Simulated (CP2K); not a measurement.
# PM6 run of [HF2]− (SMILES F[H-]F)

Aim: the energy difference between two shapes of [HF2]− at PM6, from 2 runs. 

The calculation is run with CP2K 2026.2.

5 further runs of the same task are left out: 1 that didn't finish, 4 set aside as unsound or not needed.

## 1. Starting point

[HF2]−: 3 atoms, total charge -1, spin state singlet. SMILES: `F[H-]F`. The coordinates come from a PBE0-D4/def2-TZVPD relaxation.

A long bond or contact: F1–H2 1.143 Å.

## 2. Energy and gradient at PM6

job.inp reads:

```
&GLOBAL
  PROJECT_NAME job
  RUN_TYPE ENERGY_FORCE
  PRINT_LEVEL MEDIUM
&END GLOBAL
&FORCE_EVAL
  METHOD QUICKSTEP
  &DFT
    CHARGE -1
    MULTIPLICITY 1
    &QS
      METHOD PM6
      EPS_DEFAULT 1.0E-10
      &SE
        &COULOMB
          CUTOFF [angstrom] 50
          RC_RANGE [angstrom] 0
        &END COULOMB
        &EXCHANGE
          CUTOFF [angstrom] 50
          RC_RANGE [angstrom] 0
        &END EXCHANGE
      &END SE
    &END QS
    &POISSON
      PERIODIC NONE
      POISSON_SOLVER ANALYTIC
    &END POISSON
    &SCF
      SCF_GUESS ATOMIC
      EPS_SCF 1.0E-07
      MAX_SCF 100
      ADDED_MOS 2
      &DIAGONALIZATION
        ALGORITHM STANDARD
      &END DIAGONALIZATION
      &MIXING
        METHOD DIRECT_P_MIXING
        ALPHA 0.4
      &END MIXING
    &END SCF
    &PRINT
      &MOMENTS
        PERIODIC F
        REFERENCE COM
        MAX_MOMENT 1
      &END MOMENTS
      &MO ON
        ENERGIES T
        OCCUPATION_NUMBERS T
        NDIGITS 6
        &EACH
          QS_SCF 0
        &END EACH
        ADD_LAST NUMERIC
      &END MO
      &HIRSHFELD OFF
      &END HIRSHFELD
    &END PRINT
  &END DFT
  &SUBSYS
    &CELL
      ABC [angstrom] 13.9 12.7 13
      PERIODIC NONE
    &END CELL
    &COORD
      F     -0.973200     0.344400    -0.491000
      H      0.000000     0.000000     0.000000
      F      0.973200    -0.344400     0.491000
    &END COORD
    &TOPOLOGY
      &CENTER_COORDINATES
      &END CENTER_COORDINATES
    &END TOPOLOGY
  &END SUBSYS
  &PRINT
    &FORCES ON
    &END FORCES
  &END PRINT
&END FORCE_EVAL
```

The run is started by

```bash
$ OMP_NUM_THREADS=1 cp2k.psmp -i job.inp > job.out 2>&1
```

Output:

```text
CP2K| version string:                                       CP2K version 2026.2
[...]
 GLOBAL| Method name                                                        CP2K
[...]
 GLOBAL| Run type                                                   ENERGY_FORCE
[...]
 *** WARNING in qs_environment.F:2210 :: More added MOs requested than     ***
 *** available. The full set of unoccupied MOs will be used. Use           ***
 *** 'ADDED_MOS -1' to always use all available MOs and to get rid of this ***
[...]
                             - Atoms:                                          3
[...]
                             - Spherical basis functions:                      9
[...]
 Number of electrons:                                                         16
[...]
     1 P_Mix/Diag. 0.40E+00    0.0     0.78462882       -34.1729544780 -3.42E+01
[...]
    11 DIIS/Diag.  0.88E-08    0.0     0.00000003       -35.2138351399 -1.50E-12
  *** SCF run converged in    11 steps ***
  Core-core repulsion energy [eV]:                            409.69289460157961
  Core Hamiltonian energy [eV]:                             -1705.78423813710788
  Two-electron integral energy [eV]:                          675.74831696513377
  Electronic energy [eV]:                                   -1367.91007965454105
  Total energy [eV]:                                         -958.21718505296144
  Atomic reference energy [eV]:                               951.45977810843488
  Heat of formation [kcal/mol]:                              -155.82951841020562
[...]
 SE_DIPOLE| Moment [Debye]         -0.00000000       0.00000000      -0.00000000
 SE_DIPOLE| Derivative [a.u.]       0.00000000       0.00000000       0.00000000
 ENERGY| Total FORCE_EVAL ( QS ) energy [hartree]            -35.213835139887202
 FORCES| Atomic forces [hartree/bohr]
 FORCES|   Atom     x               y               z               |f|
 FORCES|      1  1.04532496E-02 -3.69923876E-03  5.27388569E-03   1.22787892E-02
 FORCES|      2  2.22044605E-16 -2.35922393E-16  3.05311332E-16   4.45172092E-16
 FORCES|      3 -1.04532496E-02  3.69923876E-03 -5.27388569E-03   1.22787892E-02
 FORCES| Sum     6.66133815E-16  9.71445147E-17 -1.38777878E-16
 FORCES| Total atomic force                                       6.87335882E-16
[...]
```

Wall time 0.2 s (1 thread of Arm Neoverse V2, shared host).

## 3. The distorted shape at the same level

job.inp: that of step 2 with these lines changed.

```diff
@@ -5,2 +5,3 @@
 &END GLOBAL
+
 &FORCE_EVAL
@@ -9,3 +10,2 @@
     CHARGE -1
-    MULTIPLICITY 1
     &QS
@@ -41,2 +41,3 @@
     &END SCF
+    ! extra output
     &PRINT
@@ -61,4 +62,5 @@
   &SUBSYS
+    ! box in angstrom
     &CELL
-      ABC [angstrom] 13.9 12.7 13
+      ABC 14.2 12.7 13.2
       PERIODIC NONE
@@ -66,5 +68,5 @@
     &COORD
-      F     -0.973200     0.344400    -0.491000
-      H      0.000000     0.000000     0.000000
-      F      0.973200    -0.344400     0.491000
+      F     -1.082301     0.329413    -0.570131
+      H     -0.043348    -0.054890    -0.177157
+      F      1.116285    -0.365063     0.617964
     &END COORD
@@ -75,2 +77,3 @@
   &END SUBSYS
+  ! extra output
   &PRINT
```

The run is started by

```bash
$ OMP_NUM_THREADS=1 cp2k.psmp -i job.inp > job.out 2>&1
```

Output:

```text
CP2K| version string:                                       CP2K version 2026.2
[...]
 GLOBAL| Method name                                                        CP2K
[...]
 GLOBAL| Run type                                                   ENERGY_FORCE
[...]
 *** WARNING in qs_environment.F:2210 :: More added MOs requested than     ***
 *** available. The full set of unoccupied MOs will be used. Use           ***
 *** 'ADDED_MOS -1' to always use all available MOs and to get rid of this ***
[...]
                             - Atoms:                                          3
[...]
                             - Spherical basis functions:                      9
[...]
 Number of electrons:                                                         16
[...]
     1 P_Mix/Diag. 0.40E+00    0.0     0.85929193       -34.2592845537 -3.43E+01
[...]
    17 DIIS/Diag.  0.12E-06    0.0     0.00000010       -35.1911894695  2.13E-14
  *** SCF run converged in    17 steps ***
  Core-core repulsion energy [eV]:                            371.46212854260767
  Core Hamiltonian energy [eV]:                             -1707.18618965279734
  Two-electron integral energy [eV]:                          756.24619217475947
  Electronic energy [eV]:                                   -1329.06309356541738
  Total energy [eV]:                                         -957.60096502280987
  Atomic reference energy [eV]:                               951.45977810843488
  Heat of formation [kcal/mol]:                              -141.61914580403581
[...]
 SE_DIPOLE| Moment [Debye]          1.30137886      -0.27483717       1.11217915
 SE_DIPOLE| Derivative [a.u.]       0.00000000       0.00000000       0.00000000
 ENERGY| Total FORCE_EVAL ( QS ) energy [hartree]            -35.191189469479561
 FORCES| Atomic forces [hartree/bohr]
 FORCES|   Atom     x               y               z               |f|
 FORCES|      1  5.60757689E-02 -2.16058419E-02  1.86175378E-02   6.29119780E-02
 FORCES|      2 -2.49320873E-02  1.40495353E-02  5.05945622E-03   2.90619428E-02
 FORCES|      3 -3.11436816E-02  7.55630659E-03 -2.36769940E-02   3.98450338E-02
 FORCES| Sum    -1.38777878E-16  6.93889390E-18 -2.22044605E-16
 FORCES| Total atomic force                                       2.61937501E-16
[...]
```

Run time: 0.22 s. Hardware: 1 thread of Arm Neoverse V2, shared host.

## 4. Results

Level: PM6.

```
                                                  quantity            value
                                 first shape: total energy     -35.21384 Eh
                                  first shape: HOMO energy         -5.52 eV
                                  first shape: LUMO energy         11.87 eV
                                first shape: HOMO–LUMO gap         17.39 eV
    first shape: heat of formation at this unrelaxed shape  -155.8 kcal/mol
                     first shape: largest force on an atom       0.631 eV/Å
                             distorted shape: total energy     -35.19119 Eh
                              distorted shape: HOMO energy         -5.46 eV
                              distorted shape: LUMO energy          9.73 eV
                            distorted shape: HOMO–LUMO gap         15.19 eV
distorted shape: heat of formation at this unrelaxed shape  -141.6 kcal/mol
                 distorted shape: largest force on an atom       3.235 eV/Å
                    energy change with the atoms displaced         0.616 eV
```

With the atoms displaced the energy rises by 0.62 eV (59.5 kJ/mol). The first shape isn't relaxed at this level, so the change isn't measured from a minimum. The largest force (first shape) is 0.63 eV/Å: the shape isn't a stationary point for this species at this level.
